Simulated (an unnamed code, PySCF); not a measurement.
C6H6O, SMILES c1ccccc1O.

Coordinates come from a TPSSh-D3(BJ)/def2-SVP optimisation. One conformer was computed; it need not be the lowest.

Vertical ionisation energy (IE) and electron affinity (EA) in eV. Rows of orbital energies are one-electron estimates. Where ΔSCF, EOM or ADC give a negative EA the extra electron is unbound and the value depends on the basis.

| level | IE | EA |
|---|---|---|
| −ε(HOMO), −ε(LUMO), HF/def2-TZVP (PySCF) | 8.55 | -3.20 |
| ΔSCF, PBE0/def2-SVPD (unnamed code), final states of multiplicity 2 and 2 | ___ | ___ |

Q: Fill in the missing entries. (Estimate from the structure and the level; the computed values follow.)

A: 
- ΔSCF, PBE0/def2-SVPD (unnamed code), final states of multiplicity 2 and 2, IE: 8.52
- ΔSCF, PBE0/def2-SVPD (unnamed code), final states of multiplicity 2 and 2, EA: -1.42

Q: What vertical singlet–triplet gap does ΔSCF give with PBE0/def2-SVPD (unnamed code)? (The exact figures need the calculation; the answer reports its results.)

A: 4.04 eV (triplet above singlet where positive).
